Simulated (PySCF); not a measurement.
Mayer bond orders and bond lengths

C5H7O (charge -1).
Numbering: `[CH3:1][C:2]#[C:3][CH2:4][CH2:5][O-:6]` (hydrogens: H7, H8, H9 on C1; H10, H11 on C4; H12, H13 on C5)

Cartesian coordinates in Å at the GFN2-xTB level; atoms count from 1:
```
atom  x, y, z in Å
C1     2.706   -0.286    0.072
C2     1.298   -0.013    0.317
C3     0.144    0.238    0.552
C4    -1.259    0.467    0.708
C5    -2.138   -0.109   -0.524
O6    -3.407    0.093   -0.391
H7     3.283   -0.221    0.999
H8     3.114    0.437   -0.639
H9     2.835   -1.289   -0.344
H10   -1.630   -0.018    1.616
H11   -1.471    1.538    0.775
H12   -1.820   -1.209   -0.591
H13   -1.659    0.374   -1.447
```

Bond orders from the PBE0/pcSseg-1 density (PySCF). Geometry: GFN2-xTB, one conformer, isolated ion. The pcSseg-1 basis has no diffuse functions, a weakness for an anion. The HOMO energy is positive at this level (+0.57 eV), so the outermost electrons may be held by the finite basis alone.

(1) Where do the orders between heavy atoms depart from those drawn in the SMILES?

(2) Give the Mayer order of every bond between heavy atoms, beside its length.

Results:

(1) The largest departure is 0.498, at C5–O6 (drawn single, 1.498). Drawn single, order above 1.12: C1–C2 (1.202) and C5–O6 (1.498). Drawn single, order below 0.88: C4–C5 (0.849). Drawn double or triple, more than 0.30 short of the drawn order: C2–C3 (2.587). The SMILES, with its formal charges, is one Lewis structure only.

(2) 
```
 bond  drawn as  length (Å)  Mayer order
C1–C2    single       1.455        1.202
C2–C3    triple       1.204        2.587
C3–C4    single       1.430        1.100
C4–C5    single       1.619        0.849
C5–O6    single       1.292        1.498
```

By pair of heavy elements: C–C: lowest C4–C5 (0.849, 1.619 Å), highest C2–C3 (2.587, 1.204 Å); in 1 of the 6 pairs the longer bond (by over 0.003 Å) has the higher order (by 0.02 or more).

Q: And the bonds to hydrogen?

A: C–H: 0.89 to 0.94 (7 bonds).

Q: Sum the orders of all bonds at each heavy atom with more than one neighbour and set the sums beside the valence in the SMILES.

A: C1 4.021 (drawn 4), C2 3.789 (drawn 4), C3 3.687 (drawn 4), C4 3.800 (drawn 4), C5 4.117 (drawn 4). Orders between atoms that aren't bonded are not in these sums.

For a closed shell the Mayer order of atoms A and B is Σ (PS)μν (PS)νμ over the basis functions μ on A and ν on B, with P the density and S the overlap matrix.

The run behind these numbers computed NMR shieldings as well. Time: 13 s of wall time; peak memory 0.69 GiB. Hardware: one thread, Arm Neoverse V1 (aarch64) (shared host).
